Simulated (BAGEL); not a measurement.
**MgH2SO (SMILES [OH][Mg][SH]): PBE0/def2-SVPD (density fitting with qzvpp-jkfit)**

What is the energy change on altering one bond length of MgH2SO at PBE0/def2-SVPD (density fitting with qzvpp-jkfit)? 

The calculation is run with BAGEL 1.2.2.

1 further run of the same task is left out (set aside as unsound or not needed).

## (1) The molecule

The species is MgH2SO (5 atoms), meant as a singlet with charge 0. SMILES: `[OH][Mg][SH]`. The coordinates come from a PBE0-D4/def2-TZVP relaxation.

Bond lengths: O1–Mg2 1.757 Å, Mg2–S3 2.284 Å, O1–H4 0.947 Å, S3–H5 1.345 Å. Angles: O1–Mg2–S3 178.2°, Mg2–O1–H4 164.9°, Mg2–S3–H5 92.7°.

## (2) The energy at PBE0/def2-SVPD (density fitting with qzvpp-jkfit)

Input file input.json:

```json
{ "bagel": [

{
  "title": "molecule",
  "basis": "def2-svpd.json",
  "df_basis": "qzvpp-jkfit",
  "angstrom": "true",
  "geometry": [
    { "atom": "O", "xyz": [   -1.217000,   -1.288800,    0.406900 ] },
    { "atom": "Mg", "xyz": [   -0.201300,    0.031600,   -0.150600 ] },
    { "atom": "S", "xyz": [    1.077400,    1.793700,   -0.840800 ] },
    { "atom": "H", "xyz": [   -1.667400,   -2.115500,    0.509900 ] },
    { "atom": "H", "xyz": [    2.058200,    1.505300,    0.033200 ] }
  ]
},
{
  "title": "ks",
  "xc_func": "pbe0",
  "charge": 0
},
{
  "title": "print",
  "file": "orbitals.molden",
  "orbitals": "true"
}

]}
```

The basis set def2-SVPD is read from a file made from the Basis Set Exchange's data (not shown).

The run is started by

```sh
$ BAGEL_NUM_THREADS=1 BAGEL input.json > input.out
```

Log:

```text
* using 1 threads per process

  ===============================================================
  ===============================================================

  *** Geometry ***

  { "atom" : "O", "xyz" : [     -2.299797,     -2.435479,      0.768930 ] },
  { "atom" : "Mg", "xyz" : [     -0.380402,      0.059715,     -0.284593 ] },
  { "atom" : "S", "xyz" : [      2.035991,      3.389602,     -1.588882 ] },
  { "atom" : "H", "xyz" : [     -3.150929,     -3.997716,      0.963571 ] },
  { "atom" : "H", "xyz" : [      3.889434,      2.844605,      0.062739 ] },

  Number of auxiliary basis functions:      353

  Since a DF basis is specified, we compute 2- and 3-index integrals:
    o Being stored without compression. Storage requirement is 0.021 GB

  Number of basis functions:       87
  Number of electrons      :       38

    * METHOD: MOLECULE                             0.12

  *** Kohn-Sham DFT ***

    * Removing 7073 points whose weight is below 1.00e-10
    * Grid points: 67457

  === Nuclear Repulsion ===
   108.4370942553

       - DIIS with orbital gradients will be used.

  === KS iteration (pbe0 / def2-svpd.json) ===
      0       -659.70707532          0.08556976           0.21
      1       -655.50392147          0.13938501           0.21
      2       -666.81925681          0.08363236           0.21
      3       -673.97095346          0.02252169           0.22
      4       -674.18939434          0.00946984           0.21
      5       -674.20203058          0.00621339           0.21
      6       -674.21069837          0.00486065           0.21
      7       -674.21654915          0.00158238           0.21
      8       -674.21757847          0.00014879           0.21
      9       -674.21758585          0.00005532           0.21
     10       -674.21758703          0.00000868           0.23
     11       -674.21758707          0.00000148           0.21
     12       -674.21758707          0.00000053           0.22
     13       -674.21758707          0.00000017           0.22
     14       -674.21758707          0.00000006           0.21
     15       -674.21758707          0.00000002           0.22
     16       -674.21758707          0.00000000           0.21
    * SCF iteration converged.

    * Permanent dipole moment:
           (    0.093028,     0.576062,    -0.200703) a.u.

    * METHOD: KS                                   3.91

    * METHOD: PRINT                                0.02

  ===============================================================
```

Wall time 4.2 s (1 thread of Arm Neoverse V1, shared host); peak memory 0.29 GiB.

## (3) The distorted shape, same level

Input file input.json:

```json
{ "bagel" : [

{
  "title" : "molecule",
  "basis" : "def2-svpd.json",
  "df_basis" : "qzvpp-jkfit",
  "angstrom" : "true",
  "geometry" : [
    { "atom" : "O", "xyz" : [      -1.521723,      -1.684936,       0.574157 ] },
    { "atom" : "Mg", "xyz" : [      -0.201300,       0.031600,      -0.150600 ] },
    { "atom" : "S", "xyz" : [       1.077400,       1.793700,      -0.840800 ] },
    { "atom" : "H", "xyz" : [      -1.972123,      -2.511636,       0.677157 ] },
    { "atom" : "H", "xyz" : [       2.058200,       1.505300,       0.033200 ] }
  ]
},

{ "title" : "ks", "xc_func" : "pbe0" },

{ "title" : "print", "file" : "orbitals.molden", "orbitals" : "true" }

]}
```

The basis set def2-SVPD is read from a file made from the Basis Set Exchange's data (not shown).

The run is started by

```sh
$ BAGEL_NUM_THREADS=1 BAGEL input.json > input.out
```

Log:

```text
* using 1 threads per process

  ===============================================================
  ===============================================================

  *** Geometry ***

  { "atom" : "O", "xyz" : [     -2.875640,     -3.184068,      1.084999 ] },
  { "atom" : "Mg", "xyz" : [     -0.380402,      0.059715,     -0.284593 ] },
  { "atom" : "S", "xyz" : [      2.035991,      3.389602,     -1.588882 ] },
  { "atom" : "H", "xyz" : [     -3.726772,     -4.746304,      1.279641 ] },
  { "atom" : "H", "xyz" : [      3.889434,      2.844605,      0.062739 ] },

  Number of auxiliary basis functions:      353

  Since a DF basis is specified, we compute 2- and 3-index integrals:
    o Being stored without compression. Storage requirement is 0.021 GB

  Number of basis functions:       87
  Number of electrons      :       38

    * METHOD: MOLECULE                             0.12

  *** Kohn-Sham DFT ***

    * Removing 6708 points whose weight is below 1.00e-10
    * Grid points: 67822

  === Nuclear Repulsion ===
    99.1664935373

       - DIIS with orbital gradients will be used.

  === KS iteration (pbe0 / def2-svpd.json) ===
      0       -659.66935917          0.08130256           0.21
      1       -655.77633282          0.13328939           0.20
      2       -666.54774769          0.08171763           0.20
      3       -673.95875163          0.02174705           0.20
      4       -674.12926209          0.01061299           0.21
      5       -674.13921432          0.00886084           0.21
      6       -674.15073713          0.00715945           0.20
      7       -674.16443620          0.00197760           0.20
      8       -674.16664721          0.00050508           0.20
      9       -674.16676665          0.00008932           0.20
     10       -674.16676930          0.00003573           0.20
     11       -674.16676974          0.00000605           0.20
     12       -674.16676976          0.00000285           0.20
     13       -674.16676977          0.00000094           0.20
     14       -674.16676977          0.00000052           0.21
     15       -674.16676977          0.00000008           0.20
     16       -674.16676977          0.00000007           0.21
     17       -674.16676977          0.00000002           0.21
     18       -674.16676977          0.00000000           0.21
    * SCF iteration converged.

    * Permanent dipole moment:
           (   -0.536183,    -0.283968,     0.103916) a.u.

    * METHOD: KS                                   4.15

    * METHOD: PRINT                                0.02

  ===============================================================
```

Wall time 4.5 s (1 thread of Arm Neoverse V1, shared host); peak memory 0.29 GiB.

## (4) Results

Level: PBE0/def2-SVPD (density fitting with qzvpp-jkfit).

```
                                                          quantity          value
                                         first shape: total energy  -674.21759 Eh
                                        first shape: dipole moment         1.57 D
                                          first shape: HOMO energy       -7.19 eV
                                          first shape: LUMO energy       -1.30 eV
                                        first shape: HOMO–LUMO gap        5.89 eV
                                     distorted shape: total energy  -674.16677 Eh
                                    distorted shape: dipole moment         1.56 D
                                      distorted shape: HOMO energy       -6.78 eV
                                      distorted shape: LUMO energy       -2.20 eV
                                    distorted shape: HOMO–LUMO gap        4.58 eV
energy change with the O1–Mg2 bond stretched from 1.757 to 2.284 Å       1.383 eV
```

What this shows: With the O1–Mg2 bond stretched from 1.757 to 2.284 Å the energy rises by 1.38 eV (32 kcal/mol). The first shape isn't relaxed at this level, so the change isn't measured from a minimum.
